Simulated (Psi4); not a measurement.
# CH3AlO (Al(CO)H3) at CCSD(T)/cc-pVDZ (sweep point 7)

What is the energy change on altering one bond length of CH3AlO (Al(CO)H3) at CCSD(T)/cc-pVDZ (sweep point 7)? 

The results are computed with Psi4 1.11.

## (1) The molecule

CH3AlO has 6 atoms, charge 0, and is taken as a singlet. As SMILES, `[H][Al]([H])([H])<-[C-]#[O+]`. The shape comes from GFN2-xTB, which is rough for such elements, and wasn't checked as a minimum.

Bond lengths: Al1–C2 2.094 Å, C2–O3 1.126 Å, Al1–H4 1.577 Å, Al1–H5 1.545 Å, Al1–H6 1.577 Å. Angles: Al1–C2–O3 141.2°, C2–Al1–H4 78.4°, C2–Al1–H5 133.6°, C2–Al1–H6 78.3°, H4–Al1–H5 118.1°, H4–Al1–H6 119.8°, H5–Al1–H6 118.1°.

## (2) The energy at CCSD(T)/cc-pVDZ (sweep point 7)

The input, ch3alo.py:

```python
import psi4

psi4.set_memory(1600000000)
psi4.set_num_threads(1)
psi4.core.set_output_file('output.dat', False)

m = psi4.geometry("""
0 1
Al    -0.199510    -0.012510    -0.765670
C      0.178800     0.454460     1.239830
O      0.582630    -0.003390     2.185370
H      1.364860    -0.193790    -0.688020
H     -0.782320     0.784950    -1.953560
H     -1.144460    -1.029730    -0.017950
units angstrom
symmetry c1
""")

psi4.set_options(dict(basis='cc-pVDZ', puream=True, scf_type='pk', num_frozen_docc=7))

E = psi4.energy("ccsd(t)", molecule=m)
print(f'ccsd(t) energy: {E:.10f} Eh')
for k, v in sorted(psi4.core.scalar_variables().items()):
    print(f'{k:45s} {v:18.10f}')
```

Command:

```console
$ python ch3alo.py
```

output.dat:

```text
[...]
  Running in c1 symmetry.
[...]
  Nuclear repulsion =   81.517240259074100
[...]
  Multiplicity = 1
[...]
  Nalpha       = 15
  Nbeta        = 15
[...]
    Number of basis functions: 61
[...]
   @RHF iter   1:  -356.31592638688113   -1.03208e+00   4.45129e-03 DIIS/ADIIS
[...]
   @RHF iter  12:  -356.36372808889416   -7.04858e-12   6.55523e-09 DIIS
[...]
    Orbital Energies [Eh]
    ---------------------
    Doubly Occupied:
       1A    -58.460395     2A    -20.713079     3A    -11.422834
       4A     -4.879709     5A     -3.195045     6A     -3.192755
       7A     -3.192054     8A     -1.566655     9A     -0.849964
      10A     -0.710794    11A     -0.679580    12A     -0.668763
      13A     -0.515443    14A     -0.428898    15A     -0.413118
[...]
  @RHF Final Energy:  -356.36372808889416
   => Energetics <=
    Nuclear Repulsion Energy =             81.5172402590741001
    One-Electron Energy =                -653.9837661500210970
    Two-Electron Energy =                 216.1027978020528337
    Total Energy =                       -356.3637280888941632
[...]
 Multipole Moments:
 ------------------------------------------------------------------------------------
     Multipole            Electronic (a.u.)      Nuclear  (a.u.)        Total (a.u.)
 ------------------------------------------------------------------------------------
 L = 1.  Multiply by 2.5417464519 to convert [e a0] to [Debye]
 Dipole X            :          0.5112614           -0.5186576           -0.0073962
 Dipole Y            :          1.0203239           -0.5500844            0.4702395
 Dipole Z            :          3.1957378           -2.6358589            0.5598789
 Magnitude           :                                                    0.7311937
[...]
      * MP2 total energy                      = -356.741135083182428
[...]
      * CCSD total energy                     = -356.769613153156286
[...]
      * CCSD(T) total energy                  = -356.783239614871945
```

Standard output:

```text
ccsd(t) energy: -356.7832396149 Eh
(T) CORRECTION ENERGY                              -0.0136264617
CC D1 DIAGNOSTIC                                    0.0447411371
CC D2 DIAGNOSTIC                                    0.1617207713
CC NEW D1 DIAGNOSTIC                                0.0447411371
CC T1 DIAGNOSTIC                                    0.0176960510
CCSD CORRELATION ENERGY                            -0.4058850643
CCSD DOUBLES ENERGY                                -0.4058850643
CCSD ITERATIONS                                    14.0000000000
CCSD OPPOSITE-SPIN CORRELATION ENERGY              -0.3308801236
CCSD SAME-SPIN CORRELATION ENERGY                  -0.0750049407
CCSD SINGLES ENERGY                                 0.0000000000
CCSD TOTAL ENERGY                                -356.7696131532
CCSD(T) CORRELATION ENERGY                         -0.4195115260
CCSD(T) TOTAL ENERGY                             -356.7832396149
CURRENT CORRELATION ENERGY                         -0.4195115260
CURRENT ENERGY                                   -356.7832396149
CURRENT REFERENCE ENERGY                         -356.3637280889
DD SOLVATION ENERGY                                 0.0000000000
HF KINETIC ENERGY                                 356.3964037022
HF POTENTIAL ENERGY                              -712.7601317911
HF TOTAL ENERGY                                  -356.3637280889
HF VIRIAL RATIO                                     1.9999083167
MP2 CORRELATION ENERGY                             -0.3774069943
MP2 DOUBLES ENERGY                                 -0.3774069943
MP2 OPPOSITE-SPIN CORRELATION ENERGY               -0.2913145282
MP2 SAME-SPIN CORRELATION ENERGY                   -0.0860924661
MP2 SINGLES ENERGY                                 -0.0000000000
MP2 TOTAL ENERGY                                 -356.7411350832
NUCLEAR REPULSION ENERGY                           81.5172402591
ONE-ELECTRON ENERGY                              -653.9837661500
PCM POLARIZATION ENERGY                             0.0000000000
PE ENERGY                                           0.0000000000
SCF ITERATION ENERGY                             -356.3637280889
SCF ITERATIONS                                     12.0000000000
SCF TOTAL ENERGY                                 -356.3637280889
TWO-ELECTRON ENERGY                               216.1027978021
```

Wall time 6 s (1 thread of AMD EPYC 9R45 (Zen 5), shared host); peak memory 0.29 GiB.

## (3) The distorted shape at the same level

The input, ch3alo.py:

```python
import psi4

psi4.set_memory(1600000000)
psi4.set_num_threads(1)
psi4.set_output_file('ch3alo.out', False)

mol = psi4.geometry("""
Al    -0.388662    -0.245991    -1.768403
C      0.178800     0.454460     1.239830
O      0.582630    -0.003390     2.185370
H      1.175708    -0.427271    -1.690753
H     -0.971472     0.551469    -2.956293
H     -1.333612    -1.263211    -1.020683
units angstrom
symmetry c1
""")

psi4.set_options(dict(basis='cc-pVDZ', puream=True, scf_type='pk', num_frozen_docc=7))

result = psi4.energy("ccsd(t)")
print('E =', round(result, 9))
for k, v in sorted(psi4.core.scalar_variables().items()):
    print(f'{k:45s} {v:18.10f}')
```

Command:

```console
$ python ch3alo.py
```

ch3alo.out:

```text
[...]
  Running in c1 symmetry.
[...]
  Nuclear repulsion =   68.607174183529537
[...]
  Multiplicity = 1
[...]
  Nalpha       = 15
  Nbeta        = 15
[...]
    Number of basis functions: 61
[...]
   @RHF iter   1:  -356.33612664036491   -1.36858e+00   4.55665e-03 ADIIS/DIIS
[...]
   @RHF iter  11:  -356.37955804215829   -2.21689e-12   5.17151e-09 DIIS
[...]
    Orbital Energies [Eh]
    ---------------------
    Doubly Occupied:
       1A    -58.472551     2A    -20.690521     3A    -11.390192
       4A     -4.890018     5A     -3.204879     6A     -3.202212
       7A     -3.201920     8A     -1.544117     9A     -0.821105
      10A     -0.654585    11A     -0.654069    12A     -0.595902
      13A     -0.553382    14A     -0.426974    15A     -0.426235
[...]
  @RHF Final Energy:  -356.37955804215829
   => Energetics <=
    Nuclear Repulsion Energy =             68.6071741835295370
    One-Electron Energy =                -628.5161420241533961
    Two-Electron Energy =                 203.5294097984655934
    Total Energy =                       -356.3795580421582372
[...]
 Multipole Moments:
 ------------------------------------------------------------------------------------
     Multipole            Electronic (a.u.)      Nuclear  (a.u.)        Total (a.u.)
 ------------------------------------------------------------------------------------
 L = 1.  Multiply by 2.5417464519 to convert [e a0] to [Debye]
 Dipole X            :          0.6649618           -0.6902837           -0.0253219
 Dipole Y            :          1.1135777           -0.7619321            0.3516456
 Dipole Z            :          3.8892255           -3.5456834            0.3435421
 Magnitude           :                                                    0.4922570
[...]
      * MP2 total energy                      = -356.746714395988363
[...]
      * CCSD total energy                     = -356.777788332631417
[...]
      * CCSD(T) total energy                  = -356.789969891217936
```

Standard output:

```text
E = -356.789969891
(T) CORRECTION ENERGY                              -0.0121815586
CC D1 DIAGNOSTIC                                    0.0418445864
CC D2 DIAGNOSTIC                                    0.1579602662
CC NEW D1 DIAGNOSTIC                                0.0418445864
CC T1 DIAGNOSTIC                                    0.0164385803
CCSD CORRELATION ENERGY                            -0.3982302905
CCSD DOUBLES ENERGY                                -0.3982302905
CCSD ITERATIONS                                    14.0000000000
CCSD OPPOSITE-SPIN CORRELATION ENERGY              -0.3278751009
CCSD SAME-SPIN CORRELATION ENERGY                  -0.0703551896
CCSD SINGLES ENERGY                                 0.0000000000
CCSD TOTAL ENERGY                                -356.7777883326
CCSD(T) CORRELATION ENERGY                         -0.4104118491
CCSD(T) TOTAL ENERGY                             -356.7899698912
CURRENT CORRELATION ENERGY                         -0.4104118491
CURRENT ENERGY                                   -356.7899698912
CURRENT REFERENCE ENERGY                         -356.3795580422
DD SOLVATION ENERGY                                 0.0000000000
HF KINETIC ENERGY                                 356.2660309317
HF POTENTIAL ENERGY                              -712.6455889738
HF TOTAL ENERGY                                  -356.3795580422
HF VIRIAL RATIO                                     2.0003186583
MP2 CORRELATION ENERGY                             -0.3671563538
MP2 DOUBLES ENERGY                                 -0.3671563538
MP2 OPPOSITE-SPIN CORRELATION ENERGY               -0.2859554717
MP2 SAME-SPIN CORRELATION ENERGY                   -0.0812008821
MP2 SINGLES ENERGY                                 -0.0000000000
MP2 TOTAL ENERGY                                 -356.7467143960
NUCLEAR REPULSION ENERGY                           68.6071741835
ONE-ELECTRON ENERGY                              -628.5161420242
PCM POLARIZATION ENERGY                             0.0000000000
PE ENERGY                                           0.0000000000
SCF ITERATION ENERGY                             -356.3795580422
SCF ITERATIONS                                     11.0000000000
SCF TOTAL ENERGY                                 -356.3795580422
TWO-ELECTRON ENERGY                               203.5294097985
```

It took 6 s on 1 thread of AMD EPYC 9R45 (Zen 5), shared host; peak memory 0.29 GiB.

## (4) Summary of results

At CCSD(T)/cc-pVDZ (sweep point 7), 7 core orbitals frozen:

```
                                                          quantity          value
                                         first shape: total energy  -356.78324 Eh
                  first shape: HOMO energy (Hartree–Fock orbitals)      -11.24 eV
                  first shape: LUMO energy (Hartree–Fock orbitals)        2.22 eV
                first shape: HOMO–LUMO gap (Hartree–Fock orbitals)       13.46 eV
          first shape: correlation energy (7 core orbitals frozen)     -419.5 mEh
                                       first shape: (T) correction     -13.63 mEh
                                        first shape: T1 diagnostic          0.018
                                     distorted shape: total energy  -356.78997 Eh
              distorted shape: HOMO energy (Hartree–Fock orbitals)      -11.60 eV
              distorted shape: LUMO energy (Hartree–Fock orbitals)        1.33 eV
            distorted shape: HOMO–LUMO gap (Hartree–Fock orbitals)       12.93 eV
      distorted shape: correlation energy (7 core orbitals frozen)     -410.4 mEh
                                   distorted shape: (T) correction     -12.18 mEh
                                    distorted shape: T1 diagnostic          0.016
energy change with the Al1–C2 bond stretched from 2.094 to 3.140 Å      -0.183 eV
```

In words: With the Al1–C2 bond stretched from 2.094 to 3.140 Å the energy falls by 0.18 eV (4.2 kcal/mol). The first shape isn't relaxed at this level, so the change isn't measured from a minimum. The triples (first shape) make up 3.2 % of the correlation energy. The triples (distorted shape) make up 3.0 % of the correlation energy.
